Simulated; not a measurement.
Elastic constant C11 (GPa) of 37 elemental solids other than molecular ones, computed with PBE (PAW) and with PBEsol (PAW). The set holds measured phases with no doubt noted on the run or the magnetic state but for the caveats below. 8 more of the class have both values but aren't in it, for one of these reasons: built or high-temperature cells, doubts on the run or the magnetic state, unlike cells, values of zero, layered or molecular crystals. Solids without a value at one level (not run, failed, or a magnetic order lost), or held back for tests, aren't counted.

Every twentieth of the way through the set, in order of the shift (worked out from unrounded values):

```csv
solid,PBE,PBEsol,shift (%)
bcc Li,15.5,15.3,-1.4
hcp Be,321,326,+1.3
hcp Zr,143,147,+2.5
fcc Ca,22.4,23.2,+3.2
hcp Mg,64.3,67.0,+4.2
hcp Hf,180,190,+5.4
hcp Sc,101,107,+5.8
bcc Rb,3.07,3.26,+6.3
bcc Cs,2.18,2.32,+6.4
hcp Re,608,654,+7.4
hcp Lu,91.3,99.1,+8.5
fcc Ir,584,646,+10.5
double-hcp La,49.6,56.2,+13.4
fcc Rh,412,471,+14.2
fcc Pt,306,357,+16.7
fcc Cu,178,211,+18.8
bcc Fe,275,330,+19.8
hcp Zn,177,215,+21
fcc Pd,199,243,+22
fcc Ag,111,145,+31
hcp Cd,83.9,127,+51
```

The shift from PBE to PBEsol has a median of +8.5 %, and eight in ten lie between +2.2 % and +23 %; PBEsol is the larger in 36 of 37. Each level is at its own cell, so the shift holds the change of volume too.

The program's runs of these crystals have no spin polarisation, but for bcc Fe, hcp Co, fcc Ni.

Density-functional runs with spin start from parallel moments for bcc Fe, parallel moments for hcp Co, parallel moments for fcc Ni.

Spin–orbit coupling is left out, also for the solids with elements from indium on (fcc Pt, hcp Os, bcc Ba, white tin (β-Sn), double-hcp La, hcp Tl, fcc Ir, hcp Re, bcc Cs, hcp Hf and 3 more); its size isn't shown.

Each level is taken at its own relaxed cell. The program's density-functional and Hartree–Fock values are scalar-relativistic unless marked +SOC, with PAW data made under PBE.

The program is an electronic-structure code.
